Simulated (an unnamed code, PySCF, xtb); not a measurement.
Breaking the C1–N2 bond in CH5N (SMILES CN) (multiplicity 1 held, fragments rigid). Energies count from the point at 1.462 Å.
Geometry at that point (charge 0, multiplicity 1):
```xyz
7

C     -0.700     0.067     0.071
N      0.737    -0.049    -0.175
H     -1.233    -0.631    -0.575
H     -1.030     1.072    -0.198
H     -1.014    -0.125     1.107
H      1.066    -0.978     0.056
H      1.254     0.600     0.406
```

Unrestricted levels (U-) break spin symmetry where that is lower. Active spaces are followed from a long bond inwards. Left out are points that failed, MP2 points in a non-variational dive below the minimum, coupled-cluster points behind a sign of a changed root (a jump of the amplitudes, or a one-step jump against full CI or MRCI), small-basis points behind a change of solution, and semi-empirical points at long bonds. Levels need not reach the same state.

Frozen-core correlation. Rows in 6-31G* carry no dispersion term and start afresh at each structure (6-31G* with six Cartesian d functions).

Programs: the unnamed code with Gaussian orbitals; PySCF for 6-31G* rows; xtb for the GFN methods.  The GFN methods have no spin term and hold the electronic entropy of 300 K.

Energies in kcal/mol.

```csv
R (Å),GFN2-xTB,R-HF/6-31G*,U-SCS-MP2/cc-pVTZ,"CASSCF(2,2)/cc-pVTZ","FIC-MRCISD+Q on CASSCF(2,2)/cc-pVTZ"
1.170,53.8,59.7,58.7,62.0,58.8
1.316,9.0,10.3,10.9,12.4,11.0
1.462,0.0,0.0,0.0,0.0,0.0
1.609,7.9,8.2,6.4,4.9,6.2
1.755,23.5,24.4,20.2,17.1,19.7
1.974,50.9,53.3,53.0,38.3,43.1
2.194,76.7,81.4,86.3,56.5,63.8
2.559,108.5,121.1,99.5,74.0,85.3
2.925,126.4,151.2,101.4,79.8,93.4
3.364,135.8,177.5,101.7,81.3,96.1
3.949,138.8,201.0,101.8,81.6,96.8
4.680,left out,217.3,101.8,81.6,97.0
```

Doubts at one or more of the structures used: a restricted determinant that unrestricted orbitals would lower (R-HF/6-31G*); a spin-contaminated determinant (U-SCS-MP2/cc-pVTZ).
